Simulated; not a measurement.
# A small benchmark: atomisation enthalpy at 298 K

8 molecules with nitrogen; the atomisation enthalpy at 298 K in kJ/mol, computed less measured. Shapes, held fixed at every level: PBE0-D4/def2-TZVP. Flexible molecules stand in one conformer, not always the lowest. Thermal terms are harmonic and unscaled (PBE0-D4/def2-TZVP); the spin-orbit lowering of the free atoms is taken from their spectra. Programs: an electronic-structure code. Measured values: Active Thermochemical Tables, CRC Handbook of Chemistry and Physics.

Levels: A = B3LYP-D4/def2-TZVPP; B = r2SCAN0-D4/def2-TZVPP; C = CCSD(T)/CBS estimate.

```json
{"molecule": "HNC (SMILES [C-]#[NH+])", "from tabulated heats": "1215", "A": "+7", "B": "-62", "C": "-6"}
{"molecule": "N2H4 (hydrazine)", "from tabulated heats": "1721", "A": "+23", "B": "-68", "C": "0"}
{"molecule": "C2H7N (ethanamine)", "from tabulated heats": "3480", "A": "+15", "B": "-48", "C": "0"}
{"molecule": "C2H8N2 (ethylenediamine)", "from tabulated heats": "4141", "A": "+18", "B": "-82", "C": "-4"}
{"molecule": "C4H7N (isobutyronitrile)", "from tabulated heats": "4843", "A": "-3", "B": "-89", "C": "-21"}
{"molecule": "C3H9N (trimethylamine)", "from tabulated heats": "4609", "A": "+17", "B": "-56", "C": "-4"}
{"molecule": "C5H7N (SMILES Cn1cccc1)", "from tabulated heats": "5480", "A": "+16", "B": "-63", "C": "-21"}
{"molecule": "C4H9NO (isobutyramide)", "from tabulated heats": "5834", "A": "+10", "B": "-83", "C": "-11"}
```

**Question.** Sum up the errors.

**Answer.** 
| level | kind | mean error | mean absolute error | worst case |
| --- | --- | --- | --- | --- |
| B3LYP-D4/def2-TZVPP | global hybrid | +12.9 | 13.6 | N2H4 |
| r2SCAN0-D4/def2-TZVPP | global hybrid | -68.9 | 68.9 | C4H7N |
| CCSD(T)/CBS estimate | coupled cluster or CI | -8.4 | 8.4 | C4H7N |

On this set CCSD(T)/CBS estimate has the smallest mean absolute error and r2SCAN0-D4/def2-TZVPP the largest. B3LYP-D4/def2-TZVPP is too high in 7 of 8; r2SCAN0-D4/def2-TZVPP is too low in 8 of 8; CCSD(T)/CBS estimate is too low in 6 of 8. The CBS estimate extrapolates MP2 from def2-TZVPP and def2-QZVPP and adds CCSD(T) − MP2 in the triple-zeta set, cores frozen. The set is small.

Wall time of the runs with 3 to 15 atoms in the input, where recorded: r2SCAN0-D4/def2-TZVPP single point (8 runs), 0.5 to 5.5 s each on 2 to 4 threads, plus one NVIDIA H100 GPU for one of the runs; B3LYP-D4/def2-TZVPP single point (8 runs), 0.4 to 5.5 s each on 2 to 4 threads, plus one NVIDIA H100 GPU for one of the runs; PBE0-D4/def2-TZVP vibrational analysis (8 runs), 2.4 s to 3.4 min each on 2 to 4 threads, plus one NVIDIA H100 GPU for one of the runs. They ran on 2 to 4 threads of various AMD EPYC, Arm Neoverse and Intel Xeon processors (where recorded), plus one NVIDIA H100 GPU for 3 of the runs. This isn't a like-for-like benchmark. Some hosts and some GPUs were shared, and the program was a development build.
